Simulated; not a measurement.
Input file for the program: R-PBE/def2-TZVPPD on CH4 (SMILES C). Files ending in .json are basis or fitting sets from the Basis Set Exchange.

Input:
```yaml
crystal:
  periodic: [false, false, false]
  atoms:
    - {symbol: C, position_ang: [-0.02753316, 0.02287696, 0.12921450]}
    - {symbol: H, position_ang: [-0.98491102, -0.49550397, 0.09257225]}
    - {symbol: H, position_ang: [0.26732431, 0.31149980, -0.87885060]}
    - {symbol: H, position_ang: [-0.11932324, 0.91197809, 0.75091302]}
    - {symbol: H, position_ang: [0.72671233, -0.63828296, 0.55382927]}
basis:
  gaussian:
    orbitals: def2-TZVPPD.json
hamiltonian:
  xc: {name: PBE}
scf: {lower_state_search: off}
```

It printed:

```
WARN dft: RAYON_NUM_THREADS=2 ignored (pool sized by the plan → 2); use --threads N
Functional definition: PBE
these checks for a lower state are left out or cut short: stability, starts, cluster_reference, orbital_swaps, neighbouring_geometries, increment
integrals: 0.01 GiB planned
410 factors; their error is unknown
mean field: 0.20 GiB planned
mean field evaluation 1: about -1093.6219 eV, gradient 5.8e1 eV
mean field evaluation 2: about -1085.4220 eV, gradient 7.3e1 eV
mean field evaluation 4: about -1101.1082 eV, gradient 2.4e-1 eV
mean field evaluation 8: about -1101.0899 eV, gradient 3.0e-3 eV
mean field -1101.08988232 eV, -40.4643068297 hartree, gradient 5.9e-6 eV, S^2 0.000000; 0 other end points of the search recorded, 0 dependent functions left out
reference -1101.08991339 eV, -40.4643079717 hartree; 5, 5 occupied and 100, 100 virtual orbitals, 410 factors
Total energy: -1101.08991339 eV, -40.4643079717 hartree
Checks for a lower state left out: stability, starts, cluster_reference, orbital_swaps, neighbouring_geometries, increment
```

The run converged.

Cost: very roughly 0.21 core-seconds.
